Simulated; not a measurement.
# Solid iodine: properties by level of theory

| level (code) | equilibrium volume per atom (Å³/atom) | band gap (eV) |
|---|---|---|
| PBE | [?] | [?] |
| PBE+SOC | 51.34 | [?] |
| PBEsol | [?] | [?] |
| r²SCAN | [?] | 1.32 |

Q: Complete the blanks.

A: 
- PBE, equilibrium volume per atom (Å³/atom): 51.51
- PBE, band gap (eV): 1.11
- PBE+SOC, band gap (eV): 0.86
- PBEsol, equilibrium volume per atom (Å³/atom): 39.67
- PBEsol, band gap (eV): 1.07
- r²SCAN, equilibrium volume per atom (Å³/atom): 44.20

Computed values are for a static lattice. Levels without +SOC have no spin–orbit coupling; where heavier elements are present it shifts gaps, mostly down, and can invert bands.  Band gaps are at the measured cell; equilibrium volumes come from fits to cells relaxed at each level. Cutoffs differ between the levels. The program's density-functional and Hartree–Fock values are scalar-relativistic unless marked +SOC, with PAW data made under PBE.

Caveats: for a layered or molecular solid the relaxed cell lies over 5 % above the published volume, where the minimum can be shallow (PBE, PBE+SOC); the cell comes from a level without a dispersion term, which matters for the spacing of layers, chains or molecules (PBE, PBE+SOC, PBEsol, r²SCAN). The program's density-functional and Hartree–Fock values are scalar-relativistic unless marked +SOC, with PAW data made under PBE.

The computed numbers hold no vibrational or temperature effects.
